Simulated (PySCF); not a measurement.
**The first ionisation energy along the alkaline earths**

Calculated with PySCF 2.14 from differences of total energies of unrestricted determinants, without spin-orbit coupling. Values in eV. The last column holds reference values (NIST; (s) semi-empirical, (t) theoretical, else measured). Unmarked ones compare directly (S terms, centres of terms, or small fine structure); those marked * lie between the lowest fine-structure levels and include a spin-orbit shift.

```tsv
element	configurations	CCSD(T) (valence)	FCI (valence)	LDA	PBE	r2SCAN	MN15	reference
Be (aug-cc-pVDZ-DK, spin-free X2C)	[He] 2s2 → [He] 2s1	9.287	9.287	9.055	9.041	8.828	8.999	9.323
Mg (aug-cc-pVDZ-DK, spin-free X2C)	[Ne] 3s2 → [Ne] 3s1	7.529	7.529	7.763	7.661	7.403	7.644	7.646
Ca (aug-cc-pVDZ-X2C, spin-free X2C)	[Ar] 4s2 → [Ar] 4s1	5.907	5.907	6.273	6.131	5.851	6.337	6.113
Sr (aug-cc-pVDZ-X2C, spin-free X2C)	[Kr] 5s2 → [Kr] 5s1	5.437	5.437	5.903	5.737	5.449	6.024	5.695
Ba (aug-cc-pVDZ-X2C, spin-free X2C)	[Xe] 6s2 → [Xe] 6s1	4.915	4.915	5.414	5.246	4.951	n/a	5.212
Ra (aug-cc-pVDZ-X2C, spin-free X2C)	[Rn] 7s2 → [Rn] 7s1	4.891	4.891	5.492	5.304	5.000	5.765	5.278
```

Which of these methods has the smallest mean absolute error against the measured values here?

PBE, with 0.069 eV.

| method | elements | mean error (eV) | mean absolute error (eV) | largest error (eV) |
| --- | --- | --- | --- | --- |
| CCSD(T) (valence) | 6 | -0.217 | 0.217 | -0.388 |
| FCI (valence) | 6 | -0.217 | 0.217 | -0.388 |
| LDA | 6 | 0.105 | 0.195 | -0.268 |
| PBE | 6 | -0.025 | 0.069 | -0.282 |
| r2SCAN | 6 | -0.298 | 0.298 | -0.494 |
| MN15 | 5 | 0.143 | 0.273 | 0.486 |

Errors include the incompleteness of the basis and the frozen core.

"Valence" correlates the outer s and p shells and, in groups 3 to 12 and the f block, the outer d or f shell, open or full, or the next shell where the ion has no valence electron left; the wider scheme adds the next inner shell.
